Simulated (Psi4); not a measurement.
# UOMP2/cc-pVTZ (density fitting for correlation) run of CF (SMILES [C]F)

What is the vertical doublet–quartet gap of CF at UOMP2/cc-pVTZ (density fitting for correlation)? Input form: a Python script.

The results are computed with Psi4 1.11.

## Step 1: Starting point

CF has 2 atoms, charge 0, and is taken as a doublet. SMILES: `[C]F`. The coordinates come from a PBE0-D4/def2-TZVP relaxation.

Bond lengths: C1–F2 1.268 Å.

## Step 2: A single-point energy at UOMP2/cc-pVTZ (density fitting for correlation)

cf.xyz reads:

```xyz
2
CF
C      0.000000     0.000000     0.003080
F      0.000000     0.000000     1.271320
```

cf.py reads:

```python
import psi4

psi4.set_memory('1600 MB')
psi4.set_num_threads(1)
psi4.set_output_file('psi4.out', False)

with open('cf.xyz') as f:
    atoms = ''.join(f.readlines()[2:])
mol = psi4.geometry('0 2\n' + atoms + 'symmetry c1')

psi4.set_options({
    'basis': 'cc-pVTZ',
    'reference': 'uhf',
    'puream': True,
    'e_convergence': 1e-09,
    'd_convergence': 1e-08,
    'scf_type': 'pk',
    'num_frozen_docc': 2,
    'maxiter': 100,
})

e = psi4.energy('omp2')
print(f'omp2 energy: {e:.10f} Eh')
for k, v in sorted(psi4.core.scalar_variables().items()):
    print(f'{k:45s} {v:18.10f}')
```

On the command line:

```sh
python cf.py
```

psi4.out:

```text
[...]
  Running in c1 symmetry.
[...]
  Nuclear repulsion =   22.531673323803066
[...]
  Multiplicity = 2
[...]
  Nalpha       = 8
  Nbeta        = 7
[...]
    Number of basis functions: 60
[...]
   @UHF iter   1:  -137.19863541448069   -7.00365e-01   3.58560e-03 DIIS/ADIIS
[...]
   @UHF iter  13:  -137.22504320250940   -1.22213e-12   4.63974e-09 DIIS
[...]
   @S^2 Observed:                7.618953096E-01
[...]
    Orbital Energies [Eh]
    ---------------------
    Alpha Occupied:
       1A    -26.392004     2A    -11.381459     3A     -1.730048
       4A     -0.943861     5A     -0.803576     6A     -0.747546
       7A     -0.599251     8A     -0.396258
    Alpha Virtual:
       9A      0.072592    10A      0.264550    11A      0.406030
      12A      0.456880    13A      0.461415    14A      0.618194
      15A      0.811930    16A      0.813413    17A      0.824935
      18A      0.936608    19A      0.955713    20A      1.028154
      21A      1.033093    22A      1.341449    23A      1.725530
      24A      2.161843    25A      2.161949    26A      2.202207
[...]
  @UHF Final Energy:  -137.22504320250940
   => Energetics <=
    Nuclear Repulsion Energy =             22.5316733238030658
    One-Electron Energy =                -234.1610117593411076
    Two-Electron Energy =                  74.4042952330286482
    Total Energy =                       -137.2250432025093971
  UHF NO Occupations:
  HONO-2 :    6  A 1.9992993
  HONO-1 :    7  A 1.9949209
[...]
 Multipole Moments:
 ------------------------------------------------------------------------------------
     Multipole            Electronic (a.u.)      Nuclear  (a.u.)        Total (a.u.)
 ------------------------------------------------------------------------------------
 L = 1.  Multiply by 2.5417464519 to convert [e a0] to [Debye]
 Dipole X            :         -0.0000000            0.0000000           -0.0000000
 Dipole Y            :          0.0000000            0.0000000            0.0000000
 Dipole Z            :          0.6403753           -0.4631463            0.1772290
 Magnitude           :                                                    0.1772290
[...]
	Warning: cc_lambda option is changed to TRUE
	For this residual convergence, default PCG convergence is:     1.00e-07
[...]
	DF-SCS-MP2 Total Energy (a.u.)     :  -137.57031082947364
	DF-SOS-MP2 Total Energy (a.u.)     :  -137.56695627546137
[...]
	DF-SCS-OMP2 Total Energy (a.u.)    :  -137.57668248502662
	DF-SOS-OMP2 Total Energy (a.u.)    :  -137.54514349504706
	DF-SCS(N)-OMP2 Total Energy (a.u.) :  -137.38258704287256
[...]
	DF-OMP2 Total Energy (a.u.)        :  -137.58491341176796
[...]
```

Run time: 8.4 s. Hardware: 1 thread of AMD EPYC 9B14 (Zen 4), shared host; peak memory 0.24 GiB.

## Step 3: The quartet, same level

run.py reads:

```python
import psi4

psi4.set_memory('1600 MB')
psi4.set_num_threads(1)
psi4.set_output_file('psi4.out', False)

m = psi4.geometry("""
0 4
C
F 1 1.26824
symmetry c1
no_reorient
no_com
""")

options = {'basis': 'cc-pVTZ', 'reference': 'uhf', 'puream': True, 'e_convergence': 1e-09, 'd_convergence': 1e-08, 'scf_type': 'pk', 'num_frozen_docc': 2, 'maxiter': 100}
psi4.set_options(options)

E = psi4.energy("omp2")
print('E =', round(E, 9))
```

On the command line:

```sh
python run.py
```

psi4.out:

```text
[...]
  Running in c1 symmetry.
[...]
  Nuclear repulsion =   22.531673323803066
[...]
  Multiplicity = 4
[...]
  Nalpha       = 9
  Nbeta        = 6
[...]
    Number of basis functions: 60
[...]
   @UHF iter   1:  -137.09300837803977   -5.94738e-01   4.22364e-03 DIIS/ADIIS
[...]
   @UHF iter  12:  -137.14089122272904   -1.42109e-12   6.05642e-09 DIIS
[...]
   @S^2 Observed:                3.755958545E+00
[...]
    Orbital Energies [Eh]
    ---------------------
    Alpha Occupied:
       1A    -26.351337     2A    -11.372629     3A     -1.698798
       4A     -0.962686     5A     -0.771032     6A     -0.771032
       7A     -0.706807     8A     -0.423146     9A     -0.423146
    Alpha Virtual:
      10A      0.255412    11A      0.395544    12A      0.395544
      13A      0.409969    14A      0.592155    15A      0.778481
      16A      0.778481    17A      0.843049    18A      0.925473
      19A      0.925473    20A      1.029153    21A      1.029153
      22A      1.321303    23A      1.756618    24A      2.186204
      25A      2.186204    26A      2.197127    27A      2.197127
[...]
  @UHF Final Energy:  -137.14089122272904
   => Energetics <=
    Nuclear Repulsion Energy =             22.5316733238030658
    One-Electron Energy =                -234.3944658565048940
    Two-Electron Energy =                  74.7219013099727931
    Total Energy =                       -137.1408912227290386
  UHF NO Occupations:
  HONO-2 :    7  A 1.0000000
  HONO-1 :    8  A 1.0000000
[...]
 Multipole Moments:
 ------------------------------------------------------------------------------------
     Multipole            Electronic (a.u.)      Nuclear  (a.u.)        Total (a.u.)
 ------------------------------------------------------------------------------------
 L = 1.  Multiply by 2.5417464519 to convert [e a0] to [Debye]
 Dipole X            :          0.0000000            0.0000000            0.0000000
 Dipole Y            :         -0.0000000            0.0000000           -0.0000000
 Dipole Z            :          0.1013639           -0.4631463           -0.3617824
 Magnitude           :                                                    0.3617824
[...]
	Warning: cc_lambda option is changed to TRUE
	For this residual convergence, default PCG convergence is:     1.00e-07
[...]
	DF-SCS-MP2 Total Energy (a.u.)     :  -137.43532189032447
	DF-SOS-MP2 Total Energy (a.u.)     :  -137.42610043892938
[...]
	DF-SCS-OMP2 Total Energy (a.u.)    :  -137.43980391623555
	DF-SOS-OMP2 Total Energy (a.u.)    :  -137.40759015640583
	DF-SCS(N)-OMP2 Total Energy (a.u.) :  -137.30521697593463
[...]
	DF-OMP2 Total Energy (a.u.)        :  -137.45882113051087
[...]
```

Standard output:

```text
E = -137.458821131
```

Wall time 9.3 s (1 thread of AMD EPYC 9B14 (Zen 4), shared host); peak memory 0.23 GiB.

## Step 4: What came out

Level: UOMP2/cc-pVTZ (density fitting for correlation), 2 core orbitals frozen.

```
                                                           quantity          value
                                              doublet: total energy  -137.58491 Eh
doublet: HOMO energy (Hartree–Fock orbitals) (highest over α and β)      -10.78 eV
 doublet: LUMO energy (Hartree–Fock orbitals) (lowest over α and β)        1.98 eV
               doublet: correlation energy (2 core orbitals frozen)     -359.9 mEh
                         doublet: ⟨S²⟩ of the reference determinant          0.762
                                              quartet: total energy  -137.45882 Eh
quartet: HOMO energy (Hartree–Fock orbitals) (highest over α and β)      -11.51 eV
 quartet: LUMO energy (Hartree–Fock orbitals) (lowest over α and β)        0.10 eV
               quartet: correlation energy (2 core orbitals frozen)     -317.9 mEh
                         quartet: ⟨S²⟩ of the reference determinant          3.756
                   vertical energy of the quartet above the doublet       3.431 eV
```

What this shows: At this shape the quartet lies 3.43 eV (79 kcal/mol) above the doublet.
